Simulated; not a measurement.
Input file:

```yaml
crystal:
  periodic: [false, false, false]
  atoms:
    - {symbol: Ge, position_ang: [0.000000, 0.000000, 0.234821]}
    - {symbol: C, position_ang: [0.000000, 0.000000, -1.596582]}
    - {symbol: H, position_ang: [0.000000, 1.293054, 1.050973]}
    - {symbol: H, position_ang: [0.000000, -1.293054, 1.050973]}
basis:
  gaussian: {orbitals: "6-31G*"}
magnetization: {spin_polarized: true, initial_magnetization: 2}
hamiltonian: {xc: {name: r2SCAN}}
correlation: {method: ccsdt, electrons: outside_noble_gas}
accuracy: high
```

```sh
$ dft run in.yaml --threads 1 --pin off --events-out ev --progress --plain --max-ram 2393MiB
```

The program prints:

```
1011 factors; integrals over basis functions are off by at most 4.4e-9 eV
mean field evaluation 1: about -57569.7923 eV, gradient 2.2e1 eV
mean field evaluation 2: about -57569.7930 eV, gradient 2.2e1 eV
mean field evaluation 4: about -57571.9964 eV, gradient 7.2e0 eV
mean field evaluation 8: about -57572.5256 eV, gradient 7.8e-2 eV
mean field evaluation 16: about -57572.5274 eV, gradient 5.7e-5 eV
mean field evaluation 32: about -57572.5299 eV, gradient 7.7e-1 eV
mean field evaluation 64: about -57572.5274 eV, gradient 3.2e-8 eV
mean field evaluation 96: about -57572.5105 eV, gradient 1.6e0 eV
mean field evaluation 128: about -57562.0582 eV, gradient 1.2e1 eV
mean field -57572.57291849 eV, -2115.7530306629 hartree, gradient 4.1e-8 eV, S^2 2.291244; 7 other end points of the search recorded, 0 dependent functions left out
15 core orbitals not correlated: weight in the atoms' cores, before any rotation towards them, 0.998 or more for the frozen orbitals, at most 0.001 for the correlated occupied ones
reference -57521.92109181 eV, -2113.8916103654 hartree; 6, 4 occupied and 33, 35 virtual orbitals, 1011 factors
second order -4.37928703 eV of doubles, -0.32736174 eV of singles
cycle   1  -4.95238569 eV  change   -2.4e-1 eV  update   8.5e-2
...
cycle  28  -5.56966661 eV  change   -8.1e-8 eV  update   1.1e-7
cycle  29  -5.56966669 eV  change   -8.2e-8 eV  update   5.9e-8
cycle  30  -5.56966676 eV  change   -6.7e-8 eV  update   3.8e-8
cycle  31  -5.56966676 eV  change   -5.2e-9 eV  update   2.6e-8
cycle  32  -5.56966679 eV  change   -2.8e-8 eV  update   1.5e-8
cycle  33  -5.56966680 eV  change   -9.0e-9 eV  update   8.1e-9
cycle  34  -5.56966680 eV  change   -3.5e-9 eV  update   3.9e-9
cycle  35  -5.56966680 eV  change   -2.4e-9 eV  update   1.9e-9
cycle  36  -5.56966681 eV  change   -2.1e-9 eV  update   1.1e-9
cycle  37  -5.56966681 eV  change  -7.8e-10 eV  update  5.1e-10
Total energy: -57527.49075861 eV, -2114.0962918452 hartree
```

Ran on 1 thread of Intel Xeon Platinum 8488C, shared host: 47 s wall, 0.29 GiB peak host memory.
